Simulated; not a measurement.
A nudged elastic band was laid between two geometries of CH3 + H4Si (9 atoms, charge 0, multiplicity 2).

The calculation used UKS revPBE-D4/def2-mTZVP.

- movable images: 9
- climbing image: yes
- spring: 5.0 eV/Å²
- optimiser: quadratic models (default)
- start path: through a guess of the saddle point
- force threshold: 0.03 eV/Å
- iteration limit: 60
- end points: relaxed

Image 0:

```xyz
9
Properties=species:S:1:pos:R:3
H 0.425 0.063 0.235
Si 1.746 0.289 0.903
C -2.185 -0.362 -1.130
H 1.739 1.617 1.597
H 1.995 -0.793 1.908
H 2.838 0.273 -0.122
H -1.996 -1.433 -1.163
H -1.860 0.273 -1.951
H -2.703 0.073 -0.277
```

Image 10:

```xyz
9
Properties=species:S:1:pos:R:3
H -0.894 -0.159 -0.461
Si 2.023 0.332 1.043
C -1.862 -0.310 -0.960
H 1.957 1.669 1.719
H 2.235 -0.765 2.043
H 3.092 0.314 -0.008
H -2.007 -1.380 -1.158
H -1.875 0.244 -1.908
H -2.669 0.055 -0.311
```

(1) Which bonds break or form, and what moves?

(2) Give the energies along the band, and the barrier.

(3) What is the geometry of the highest image?

(4) What are the harmonic wavenumbers there?

## Answers

(1) Bonds broken: H1–Si2. Bonds formed: H1–C3. CH3 + H4Si becomes CH4 + H3Si.

(2) It converged. The highest image is number 5 of 0 to 10, 11.9 kJ/mol above the first end and 92.8 kJ/mol above the last; the last end lies 80.9 kJ/mol below the first. A vibrational analysis at the climbing image gives one clearly imaginary mode, 450i cm⁻¹: a first-order saddle point.

| image | path coordinate (Å) | energy (kJ/mol) | H1–Si2 (Å) | H1–C3 (Å) |
| --- | --- | --- | --- | --- |
| 0 | 0.00 | 0.0 | 1.50 | 2.98 |
| 1 | 0.36 | 0.1 | 1.50 | 2.81 |
| 2 | 0.72 | 0.6 | 1.50 | 2.65 |
| 3 | 1.08 | 2.2 | 1.50 | 2.41 |
| 4 | 1.44 | 6.0 | 1.51 | 2.14 |
| 5 | 1.80 | 11.9 | 1.59 | 1.73 |
| 6 | 2.26 | -55.9 | 2.09 | 1.16 |
| 7 | 2.71 | -72.3 | 2.44 | 1.10 |
| 8 | 3.16 | -78.1 | 2.73 | 1.10 |
| 9 | 3.62 | -80.4 | 3.02 | 1.10 |
| 10 | 4.07 | -80.9 | 3.32 | 1.10 |

(3) 
```xyz
9
Properties=species:S:1:pos:R:3
H -0.040 -0.007 -0.021
Si 1.355 0.226 0.699
C -1.563 -0.261 -0.806
H 1.346 1.549 1.407
H 1.599 -0.866 1.698
H 2.458 0.219 -0.319
H -1.532 -1.346 -0.904
H -1.397 0.330 -1.708
H -2.225 0.157 -0.047
```

(4) 450i, 11i, 178, 178, 469, 469, 620, 834, 904, 904, 981, 981, 1154, 1385, 1385, 2139, 2158, 2158, 3026, 3185, 3185 cm⁻¹.

The run took 4 min on 2 threads of Arm Neoverse V1, with other jobs on the host, peak memory 0.13 GiB.
